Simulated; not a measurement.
in.yaml

```yaml
crystal:
  periodic: [false, false, false]
  atoms:
    - {symbol: B, position_ang: [0.000000, 0.000000, 0.179052]}
    - {symbol: C, position_ang: [0.000000, 0.000000, -1.285105]}
    - {symbol: H, position_ang: [0.000000, 0.000000, 1.106052]}
basis:
  gaussian: {orbitals: 6-31G}
magnetization: {spin_polarized: false, initial_magnetization: 1}
correlation: {method: fic_mrcisd_q, electrons: all, active_space: {window: {electrons: 2, orbitals: 3}, states: [{multiplicity: 1, weights: [1, 1, 0.5, 0.5]}, {multiplicity: 3, weights: [1]}], root: 2}}
```

```sh
$ dft run in.yaml --threads 1 --pin off --events-out ev --progress --plain --max-ram 2393MiB
```

Q: One thing in this input was set wrong on purpose, beside settings that are merely unusual. What is the gravest fault, and what does the program do?

A: Multiplicity of wrong parity. How the run ends: refused.
```
Error: a molecule whose nuclei and cores have a total charge of 12 cannot have a net charge of 0 together with 1 unpaired electrons
```

The calculation behind this (3 atoms in its input) lasted 0.03 s of wall time on one thread of Arm Neoverse V2. The host was shared, so the time is rough. The program was a development build.
